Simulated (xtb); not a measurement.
# GFN2-xTB run of C2H6NOP (SMILES CO/C=N/P)

What is the energy difference between two shapes of C2H6NOP at GFN2-xTB? 

Program for the calculation: xtb 6.7.1.

4 further runs of the same task are left out: 4 set aside as unsound or not needed.

## (1) The structure to begin with

C2H6NOP: 11 atoms, total charge 0, spin state singlet. SMILES: `CO/C=N/P`. Geometry: optimised at GFN2-xTB. This is one conformer, not always the lowest.

Bond lengths: C1–O2 1.420 Å, O2–C3 1.319 Å, C3–N4 1.265 Å, N4–P5 1.706 Å, C1–H6 1.087 Å, C1–H7 1.092 Å, C1–H8 1.092 Å, C3–H9 1.094 Å, P5–H10 1.399 Å, P5–H11 1.399 Å. Some angles: C1–O2–C3 116.2°, O2–C3–N4 122.8°, C3–N4–P5 122.4°, O2–C1–H6 106.3°, O2–C1–H7 110.2°, O2–C1–H8 110.3°, O2–C3–H9 110.4°, N4–C3–H9 126.8°, N4–P5–H10 93.2°, N4–P5–H11 93.2°.

## (2) Energy and forces at GFN2-xTB

The input, mol.xyz:

```xyz
11
start
C     -1.62864000     0.29457000     0.82994000
O     -1.44888000     0.22359000    -0.57715000
C     -0.21710000     0.00372000    -0.99600000
N      0.76020000    -0.13782000    -0.20542000
P      2.34854000    -0.42081000    -0.75886000
H     -2.68736000     0.47937000     0.99355000
H     -1.32424000    -0.64389000     1.29739000
H     -1.02670000     1.10383000     1.24768000
H     -0.18673000    -0.03252000    -2.08858000
H      2.90495000     0.52129000     0.11329000
H      2.57147000    -1.44813000     0.16467000
```

Started as:

```
$ xtb --json --grad -P 1 -- mol.xyz | tee run.log
```

The log of the run:

```text
* xtb version 6.7.1
[...]
          :  # basis functions                  32          :
[...]
          :  # electrons                        30          :
[...]
          :  Hamiltonian                  GFN2-xTB          :
[...]
          :  net charge                          0          :
          :  unpaired electrons                  0          :
[...]
   *** convergence criteria satisfied after 11 iterations ***
[...]
         ::                     SUMMARY                     ::
         :::::::::::::::::::::::::::::::::::::::::::::::::::::
         :: total energy             -16.838676389697 Eh    ::
         :: gradient norm              0.000376871028 Eh/a0 ::
         :: HOMO-LUMO gap              3.653811590381 eV    ::
         ::.................................................::
         :: SCC energy               -16.999381808348 Eh    ::
         :: -> isotropic ES            0.023092577243 Eh    ::
         :: -> anisotropic ES         -0.000919638676 Eh    ::
         :: -> anisotropic XC          0.007940427143 Eh    ::
         :: -> dispersion             -0.006056074749 Eh    ::
         :: repulsion energy           0.160705418651 Eh    ::
         :: add. restraining           0.000000000000 Eh    ::
         :: total charge              -0.000000000000 e     ::
         :::::::::::::::::::::::::::::::::::::::::::::::::::::
[...]
        15        2.0000           -0.3754626             -10.2169 (HOMO)
        16                         -0.2411875              -6.5630 (LUMO)
[...]
     #   Z          covCN         q      C6AA      α(0)
     1   6 C        3.664     0.024    20.434     6.484
     2   8 O        1.705    -0.223    17.698     5.680
     3   6 C        2.978     0.220    23.364     7.929
     4   7 N        1.773    -0.274    27.930     7.826
     5  15 P        3.061    -0.086   164.110    23.013
     6   1 H        0.925     0.073     2.058     2.243
     7   1 H        0.924     0.066     2.125     2.280
     8   1 H        0.924     0.067     2.124     2.279
     9   1 H        0.924     0.034     2.528     2.486
    10   1 H        0.977     0.049     2.321     2.381
    11   1 H        0.977     0.049     2.321     2.381
[...]
     #   Z sym  total        # sym  WBO       # sym  WBO       # sym  WBO
 ---------------------------------------------------------------------------
     1   6 C    3.925 --     6 H    0.982     7 H    0.976     8 H    0.976
                             2 O    0.957
     2   8 O    2.342 --     3 C    1.176     1 C    0.957     4 N    0.144
     3   6 C    3.934 --     4 N    1.739     2 O    1.176     9 H    0.931
     4   7 N    3.186 --     3 C    1.739     5 P    1.237     2 O    0.144
     5  15 P    3.255 --     4 N    1.237    10 H    0.967    11 H    0.967
     6   1 H    0.995 --     1 C    0.982
     7   1 H    0.996 --     1 C    0.976
     8   1 H    0.996 --     1 C    0.976
     9   1 H    0.999 --     3 C    0.931
    10   1 H    0.998 --     5 P    0.967
    11   1 H    0.998 --     5 P    0.967
 ---------------------------------------------------------------------------
[...]
molecular dipole:
                 x           y           z       tot (Debye)
 q only:       -0.494       0.096       0.443
   full:       -0.574       0.109       0.451       1.877
molecular quadrupole (traceless):
[...]
          | TOTAL ENERGY              -16.838676389697 Eh   |
          | GRADIENT NORM               0.000376871028 Eh/α |
          | HOMO-LUMO GAP               3.653811590381 eV   |
           -------------------------------------------------
[...]
```

Standard error:

```text
normal termination of xtb
```

It took 0.034 s on 1 thread of Intel Xeon Platinum 8559C (Emerald Rapids), shared host.

## (3) The distorted shape, same level

The input, detailed.inp:

```
$chrg 0
$spin 0
$end
```

The input, coord:

```
$coord angs
    -1.5955650     0.3087180     0.7900790  C
    -1.4000480     0.1815110    -0.5602040  O
    -0.1881940     0.0247340    -1.0052980  C
     0.7871400    -0.1631310    -0.1896210  N
     2.3482920    -0.4057610    -0.7762560  P
    -2.6628100     0.5469660     1.0110360  H
    -1.3438760    -0.6073340     1.3148460  H
    -1.0232060     1.0933000     1.2833230  H
    -0.1930100    -0.0228600    -2.1272550  H
     2.8841520     0.5600630     0.1627220  H
     2.5555250    -1.4702110     0.1812660  H
$end
```

Started as:

```
$ xtb coord --input detailed.inp --grad --gfn2 > out.txt 2> xtb.err
```

The log of the run, cut to the lines that bear on the results:

```text
* xtb version 6.7.1
[...]
          :  # basis functions                  32          :
[...]
          :  # electrons                        30          :
[...]
          :  Hamiltonian                  GFN2-xTB          :
[...]
          :  net charge                          0          :
          :  unpaired electrons                  0          :
[...]
   *** convergence criteria satisfied after 11 iterations ***
[...]
         ::                     SUMMARY                     ::
         :::::::::::::::::::::::::::::::::::::::::::::::::::::
         :: total energy             -16.830935216443 Eh    ::
         :: gradient norm              0.082746846738 Eh/a0 ::
         :: HOMO-LUMO gap              3.633290838385 eV    ::
         ::.................................................::
         :: SCC energy               -16.982224799996 Eh    ::
         :: -> isotropic ES            0.021446229179 Eh    ::
         :: -> anisotropic ES          0.000265504725 Eh    ::
         :: -> anisotropic XC          0.007224811154 Eh    ::
         :: -> dispersion             -0.006114117370 Eh    ::
         :: repulsion energy           0.151289583553 Eh    ::
         :: add. restraining           0.000000000000 Eh    ::
         :: total charge              -0.000000000000 e     ::
         :::::::::::::::::::::::::::::::::::::::::::::::::::::
[...]
        15        2.0000           -0.3774557             -10.2711 (HOMO)
        16                         -0.2439347              -6.6378 (LUMO)
[...]
molecular dipole:
                 x           y           z       tot (Debye)
 q only:       -0.604       0.144       0.339
   full:       -0.697       0.185       0.357       2.045
molecular quadrupole (traceless):
[...]
          | TOTAL ENERGY              -16.830935216443 Eh   |
          | GRADIENT NORM               0.082746846738 Eh/α |
          | HOMO-LUMO GAP               3.633290838385 eV   |
           -------------------------------------------------
[...]
```

Standard error:

```text
normal termination of xtb
```

Wall time 0.034 s (1 thread of Intel Xeon Platinum 8559C (Emerald Rapids), shared host).

## (4) Results

At GFN2-xTB:

| quantity | value |
| --- | --- |
| first shape: total energy | -16.83868 Eh |
| first shape: dipole moment | 1.88 D |
| first shape: HOMO energy | -10.22 eV |
| first shape: LUMO energy | -6.56 eV |
| first shape: HOMO–LUMO gap | 3.65 eV |
| first shape: dispersion energy | -15.90 kJ/mol |
| first shape: largest force on an atom | 0.012 eV/Å |
| first shape: mean polarisability (D4 model) | 65.0 bohr³ |
| distorted shape: total energy | -16.83094 Eh |
| distorted shape: dipole moment | 2.04 D |
| distorted shape: HOMO energy | -10.27 eV |
| distorted shape: LUMO energy | -6.64 eV |
| distorted shape: HOMO–LUMO gap | 3.63 eV |
| distorted shape: dispersion energy | -16.05 kJ/mol |
| distorted shape: largest force on an atom | 2.266 eV/Å |
| distorted shape: mean polarisability (D4 model) | 65.2 bohr³ |
| energy change with the atoms displaced | 0.211 eV |

In words: With the atoms displaced the energy rises by 0.21 eV (20.3 kJ/mol). Mulliken charges (distorted shape) run from -0.27 on N4 to +0.21 on C3.
